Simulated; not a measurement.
Molecular dynamics of CH$_{5}$OSi, charge -1

input.yaml

```yaml
crystal:
  periodic: [false, false, false]
  atoms:
    - { symbol: C, position_ang: [-0.561141, 0.773836, -0.485766] }
    - { symbol: Si, position_ang: [0.698858, -0.556446, 0.184588] }
    - { symbol: O, position_ang: [-0.0557, -1.702081, 1.182865] }
    - { symbol: H, position_ang: [-1.320405, 0.314623, -1.156609] }
    - { symbol: H, position_ang: [-0.064266, 1.603924, -1.037366] }
    - { symbol: H, position_ang: [-1.116951, 1.215869, 0.377145] }
    - { symbol: H, position_ang: [1.666378, 0.443489, 0.926609] }
    - { symbol: H, position_ang: [0.753236, -2.093204, 0.008537] }
total_charge: -1
basis:
  gaussian: { orbitals: def2-SVP }
hamiltonian:
  xc: pbe
md:
  timestep: 0.5
  n_steps: 200
  ensemble: nve
  temperature: 100.0
  initial_velocities: maxwell_boltzmann
  seed: 4140
```

Launched with:

```bash
$ dft run input.yaml --threads 1 --pin off --max-ram 2048MiB --backend cpu --events-out ev --progress --plain --runs-dir out
```

It starts at the highest image of a converged band, a first-order saddle point between two minima.

Output, in part (one step line in 3, the closing report, with atoms numbered from 0; the dipole of an ion depends on the origin):

```
md step     0: t =     0.00 fs  T =   100.0 K  F+E_penalty+E_count = -11029.06135665 eV  E_kin = 0.077556 eV  conserved = -11028.98380065 eV  (27 SCF iters)
md step     3: t =     1.50 fs  T =    91.4 K  F+E_penalty+E_count = -11029.05457767 eV  E_kin = 0.070854 eV  conserved = -11028.98372329 eV  (31 SCF iters)
md step     6: t =     3.00 fs  T =    77.4 K  F+E_penalty+E_count = -11029.04371221 eV  E_kin = 0.060063 eV  conserved = -11028.98364957 eV  (30 SCF iters)
md step     9: t =     4.50 fs  T =    69.5 K  F+E_penalty+E_count = -11029.03761041 eV  E_kin = 0.053900 eV  conserved = -11028.98371089 eV  (30 SCF iters)
md step    12: t =     6.00 fs  T =    59.8 K  F+E_penalty+E_count = -11029.03009779 eV  E_kin = 0.046382 eV  conserved = -11028.98371624 eV  (31 SCF iters)
md step    15: t =     7.50 fs  T =    48.9 K  F+E_penalty+E_count = -11029.02148676 eV  E_kin = 0.037900 eV  conserved = -11028.98358641 eV  (30 SCF iters)
md step    18: t =     9.00 fs  T =    57.3 K  F+E_penalty+E_count = -11029.02792339 eV  E_kin = 0.044417 eV  conserved = -11028.98350673 eV  (30 SCF iters)
md step    21: t =    10.50 fs  T =   100.4 K  F+E_penalty+E_count = -11029.06128452 eV  E_kin = 0.077843 eV  conserved = -11028.98344128 eV  (31 SCF iters)
md step    24: t =    12.00 fs  T =   195.8 K  F+E_penalty+E_count = -11029.13493646 eV  E_kin = 0.151839 eV  conserved = -11028.98309773 eV  (30 SCF iters)
md step    27: t =    13.50 fs  T =   407.2 K  F+E_penalty+E_count = -11029.29841146 eV  E_kin = 0.315828 eV  conserved = -11028.98258349 eV  (29 SCF iters)
md step    30: t =    15.00 fs  T =   814.5 K  F+E_penalty+E_count = -11029.61540989 eV  E_kin = 0.631680 eV  conserved = -11028.98372984 eV  (30 SCF iters)
md step    33: t =    16.50 fs  T =  1207.1 K  F+E_penalty+E_count = -11029.92532176 eV  E_kin = 0.936203 eV  conserved = -11028.98911830 eV  (28 SCF iters)
md step    36: t =    18.00 fs  T =  1272.9 K  F+E_penalty+E_count = -11029.96656994 eV  E_kin = 0.987221 eV  conserved = -11028.97934856 eV  (28 SCF iters)
md step    39: t =    19.50 fs  T =  1821.4 K  F+E_penalty+E_count = -11030.40487877 eV  E_kin = 1.412595 eV  conserved = -11028.99228354 eV  (29 SCF iters)
md step    42: t =    21.00 fs  T =  1676.3 K  F+E_penalty+E_count = -11030.28593324 eV  E_kin = 1.300075 eV  conserved = -11028.98585820 eV  (29 SCF iters)
md step    45: t =    22.50 fs  T =  1349.0 K  F+E_penalty+E_count = -11030.02868153 eV  E_kin = 1.046205 eV  conserved = -11028.98247629 eV  (28 SCF iters)
md step    48: t =    24.00 fs  T =  1471.7 K  F+E_penalty+E_count = -11030.12503631 eV  E_kin = 1.141375 eV  conserved = -11028.98366154 eV  (28 SCF iters)
md step    51: t =    25.50 fs  T =  1788.5 K  F+E_penalty+E_count = -11030.37809579 eV  E_kin = 1.387072 eV  conserved = -11028.99102429 eV  (28 SCF iters)
md step    54: t =    27.00 fs  T =  1323.5 K  F+E_penalty+E_count = -11030.01025943 eV  E_kin = 1.026444 eV  conserved = -11028.98381505 eV  (25 SCF iters)
md step    57: t =    28.50 fs  T =  1174.2 K  F+E_penalty+E_count = -11029.89858351 eV  E_kin = 0.910644 eV  conserved = -11028.98793959 eV  (28 SCF iters)
md step    60: t =    30.00 fs  T =  1063.1 K  F+E_penalty+E_count = -11029.81223957 eV  E_kin = 0.824517 eV  conserved = -11028.98772285 eV  (29 SCF iters)
md step    63: t =    31.50 fs  T =   517.5 K  F+E_penalty+E_count = -11029.38331433 eV  E_kin = 0.401384 eV  conserved = -11028.98192996 eV  (30 SCF iters)
md step    66: t =    33.00 fs  T =   423.9 K  F+E_penalty+E_count = -11029.31106163 eV  E_kin = 0.328748 eV  conserved = -11028.98231331 eV  (29 SCF iters)
md step    69: t =    34.50 fs  T =   708.0 K  F+E_penalty+E_count = -11029.53809653 eV  E_kin = 0.549121 eV  conserved = -11028.98897504 eV  (28 SCF iters)
md step    72: t =    36.00 fs  T =   440.0 K  F+E_penalty+E_count = -11029.32667173 eV  E_kin = 0.341256 eV  conserved = -11028.98541579 eV  (26 SCF iters)
md step    75: t =    37.50 fs  T =   520.3 K  F+E_penalty+E_count = -11029.38939380 eV  E_kin = 0.403548 eV  conserved = -11028.98584628 eV  (28 SCF iters)
md step    78: t =    39.00 fs  T =   898.3 K  F+E_penalty+E_count = -11029.68608608 eV  E_kin = 0.696695 eV  conserved = -11028.98939110 eV  (28 SCF iters)
md step    81: t =    40.50 fs  T =   661.6 K  F+E_penalty+E_count = -11029.49592164 eV  E_kin = 0.513148 eV  conserved = -11028.98277353 eV  (28 SCF iters)
md step    84: t =    42.00 fs  T =   741.6 K  F+E_penalty+E_count = -11029.55729680 eV  E_kin = 0.575161 eV  conserved = -11028.98213531 eV  (28 SCF iters)
md step    87: t =    43.50 fs  T =  1287.5 K  F+E_penalty+E_count = -11029.98429417 eV  E_kin = 0.998518 eV  conserved = -11028.98577568 eV  (28 SCF iters)
md step    90: t =    45.00 fs  T =  1643.9 K  F+E_penalty+E_count = -11030.26600690 eV  E_kin = 1.274961 eV  conserved = -11028.99104548 eV  (28 SCF iters)
md step    93: t =    46.50 fs  T =  1468.2 K  F+E_penalty+E_count = -11030.11803126 eV  E_kin = 1.138700 eV  conserved = -11028.97933105 eV  (27 SCF iters)
md step    96: t =    48.00 fs  T =  1744.9 K  F+E_penalty+E_count = -11030.34423392 eV  E_kin = 1.353269 eV  conserved = -11028.99096516 eV  (27 SCF iters)
md step    99: t =    49.50 fs  T =  1420.0 K  F+E_penalty+E_count = -11030.08584773 eV  E_kin = 1.101281 eV  conserved = -11028.98456650 eV  (29 SCF iters)
md step   102: t =    51.00 fs  T =  1066.0 K  F+E_penalty+E_count = -11029.80921560 eV  E_kin = 0.826762 eV  conserved = -11028.98245375 eV  (29 SCF iters)
md step   105: t =    52.50 fs  T =  1089.5 K  F+E_penalty+E_count = -11029.82894223 eV  E_kin = 0.844989 eV  conserved = -11028.98395279 eV  (29 SCF iters)
md step   108: t =    54.00 fs  T =  1225.2 K  F+E_penalty+E_count = -11029.93843723 eV  E_kin = 0.950234 eV  conserved = -11028.98820308 eV  (28 SCF iters)
md step   111: t =    55.50 fs  T =   896.4 K  F+E_penalty+E_count = -11029.68077386 eV  E_kin = 0.695177 eV  conserved = -11028.98559735 eV  (29 SCF iters)
md step   114: t =    57.00 fs  T =   763.3 K  F+E_penalty+E_count = -11029.57427250 eV  E_kin = 0.591985 eV  conserved = -11028.98228781 eV  (29 SCF iters)
md step   117: t =    58.50 fs  T =  1112.2 K  F+E_penalty+E_count = -11029.85247613 eV  E_kin = 0.862572 eV  conserved = -11028.98990407 eV  (29 SCF iters)
md step   120: t =    60.00 fs  T =   869.9 K  F+E_penalty+E_count = -11029.65946536 eV  E_kin = 0.674674 eV  conserved = -11028.98479154 eV  (29 SCF iters)
md step   123: t =    61.50 fs  T =   601.7 K  F+E_penalty+E_count = -11029.44899734 eV  E_kin = 0.466677 eV  conserved = -11028.98232067 eV  (30 SCF iters)
md step   126: t =    63.00 fs  T =   768.6 K  F+E_penalty+E_count = -11029.57869092 eV  E_kin = 0.596105 eV  conserved = -11028.98258584 eV  (29 SCF iters)
md step   129: t =    64.50 fs  T =  1251.4 K  F+E_penalty+E_count = -11029.96069976 eV  E_kin = 0.970526 eV  conserved = -11028.99017346 eV  (28 SCF iters)
md step   132: t =    66.00 fs  T =  1065.6 K  F+E_penalty+E_count = -11029.81045393 eV  E_kin = 0.826400 eV  conserved = -11028.98405366 eV  (28 SCF iters)
md step   135: t =    67.50 fs  T =  1275.2 K  F+E_penalty+E_count = -11029.97795393 eV  E_kin = 0.989001 eV  conserved = -11028.98895275 eV  (27 SCF iters)
md step   138: t =    69.00 fs  T =  1483.7 K  F+E_penalty+E_count = -11030.13933136 eV  E_kin = 1.150731 eV  conserved = -11028.98860022 eV  (28 SCF iters)
md step   141: t =    70.50 fs  T =  1145.8 K  F+E_penalty+E_count = -11029.87085599 eV  E_kin = 0.888654 eV  conserved = -11028.98220158 eV  (28 SCF iters)
md step   144: t =    72.00 fs  T =  1250.4 K  F+E_penalty+E_count = -11029.95267112 eV  E_kin = 0.969743 eV  conserved = -11028.98292857 eV  (28 SCF iters)
md step   147: t =    73.50 fs  T =  1661.4 K  F+E_penalty+E_count = -11030.27935664 eV  E_kin = 1.288489 eV  conserved = -11028.99086813 eV  (26 SCF iters)
md step   150: t =    75.00 fs  T =  1275.2 K  F+E_penalty+E_count = -11029.97480206 eV  E_kin = 0.988959 eV  conserved = -11028.98584324 eV  (28 SCF iters)
md step   153: t =    76.50 fs  T =  1211.5 K  F+E_penalty+E_count = -11029.92767215 eV  E_kin = 0.939601 eV  conserved = -11028.98807112 eV  (28 SCF iters)
md step   156: t =    78.00 fs  T =  1314.6 K  F+E_penalty+E_count = -11030.00885465 eV  E_kin = 1.019526 eV  conserved = -11028.98932904 eV  (29 SCF iters)
md step   159: t =    79.50 fs  T =   769.9 K  F+E_penalty+E_count = -11029.57949498 eV  E_kin = 0.597094 eV  conserved = -11028.98240104 eV  (30 SCF iters)
md step   162: t =    81.00 fs  T =   602.0 K  F+E_penalty+E_count = -11029.44890076 eV  E_kin = 0.466880 eV  conserved = -11028.98202089 eV  (30 SCF iters)
md step   165: t =    82.50 fs  T =   903.3 K  F+E_penalty+E_count = -11029.68730580 eV  E_kin = 0.700573 eV  conserved = -11028.98673314 eV  (26 SCF iters)
md step   168: t =    84.00 fs  T =   872.5 K  F+E_penalty+E_count = -11029.66792120 eV  E_kin = 0.676692 eV  conserved = -11028.99122920 eV  (29 SCF iters)
md step   171: t =    85.50 fs  T =   580.7 K  F+E_penalty+E_count = -11029.42924510 eV  E_kin = 0.450347 eV  conserved = -11028.97889803 eV  (28 SCF iters)
md step   174: t =    87.00 fs  T =  1073.6 K  F+E_penalty+E_count = -11029.82442827 eV  E_kin = 0.832673 eV  conserved = -11028.99175537 eV  (28 SCF iters)
md step   177: t =    88.50 fs  T =   871.0 K  F+E_penalty+E_count = -11029.65936792 eV  E_kin = 0.675516 eV  conserved = -11028.98385169 eV  (29 SCF iters)
md step   180: t =    90.00 fs  T =   776.2 K  F+E_penalty+E_count = -11029.58401748 eV  E_kin = 0.602028 eV  conserved = -11028.98198974 eV  (29 SCF iters)
md step   183: t =    91.50 fs  T =  1169.0 K  F+E_penalty+E_count = -11029.89122607 eV  E_kin = 0.906595 eV  conserved = -11028.98463118 eV  (29 SCF iters)
md step   186: t =    93.00 fs  T =  1519.9 K  F+E_penalty+E_count = -11030.17224071 eV  E_kin = 1.178750 eV  conserved = -11028.99349097 eV  (28 SCF iters)
md step   189: t =    94.50 fs  T =  1072.1 K  F+E_penalty+E_count = -11029.80877385 eV  E_kin = 0.831464 eV  conserved = -11028.97730995 eV  (28 SCF iters)
md step   192: t =    96.00 fs  T =  1486.9 K  F+E_penalty+E_count = -11030.14660020 eV  E_kin = 1.153172 eV  conserved = -11028.99342860 eV  (28 SCF iters)
md step   195: t =    97.50 fs  T =  1344.3 K  F+E_penalty+E_count = -11030.02887507 eV  E_kin = 1.042611 eV  conserved = -11028.98626441 eV  (28 SCF iters)
md step   198: t =    99.00 fs  T =   915.0 K  F+E_penalty+E_count = -11029.69170167 eV  E_kin = 0.709601 eV  conserved = -11028.98210092 eV  (28 SCF iters)
md step   200: t =   100.00 fs  T =   881.8 K  F+E_penalty+E_count = -11029.66617858 eV  E_kin = 0.683879 eV  conserved = -11028.98229963 eV  (26 SCF iters)
Total energy: -11029.66620953 eV, -405.3327570239 hartree
Atom 0 at    -0.701188     0.698063    -0.397164 Å, force     0.228405     0.123915     0.728585 eV/Å
Atom 1 at     0.901329    -0.557343     0.069106 Å, force    -0.753104     0.129501    -0.109579 eV/Å
Atom 2 at    -0.228437    -1.607324     1.213075 Å, force     2.558768    -2.786876    -1.949368 eV/Å
Atom 3 at    -1.392649     0.818802    -1.273785 Å, force     0.382119    -0.944169    -0.142938 eV/Å
Atom 4 at    -0.496104     1.774851    -0.190625 Å, force     0.160254    -0.080364     0.475527 eV/Å
Atom 5 at    -1.261924     0.223093     0.458574 Å, force    -0.281048     0.631586    -0.348766 eV/Å
Atom 6 at     1.642324     0.671120     0.970051 Å, force    -0.696415    -0.786969    -0.138359 eV/Å
Atom 7 at     0.195528    -2.579262     0.836442 Å, force    -1.598978     3.713376     1.484898 eV/Å
Dipole moment:    -0.372101    -0.143680    -0.005705 e Å
```

All steps were run. The conserved energy stayed within 1.4 meV per atom of its start (net change 0.19 meV per atom), so the integration is sound. The kinetic energy rose, since the run started high on the potential surface and went downhill. A run of 0.1 ps of so small a system gives no equilibrium averages. The orbitals stay closed-shell, which can raise the energy where a bond breaks towards radicals; this wasn't checked here. Limits of this set-up: an anion without diffuse functions.

Between its relaxed ends the band would form Si2–H8 and break O3–H8. These pairs go: Si2–H8 1.55 → 2.27 Å, O3–H8 1.48 → 1.13 Å. In the last frame they stand as before the step (other bonds may differ from the relaxed reactants and products). It ends as one piece, CH5OSi (total charge -1). Pairs count as bonded within 1.25 times the sum of covalent radii (0.12 Å more for H–H).

Last frame:

```xyz
8
Properties=species:S:1:pos:R:3
C -0.701 0.698 -0.397
Si 0.901 -0.557 0.069
O -0.228 -1.607 1.213
H -1.393 0.819 -1.274
H -0.496 1.775 -0.191
H -1.262 0.223 0.459
H 1.642 0.671 0.970
H 0.196 -2.579 0.836
```

The run took 6.9 min on 1 thread of AMD EPYC (Zen 3), on a shared host, peak memory 0.13 GiB.
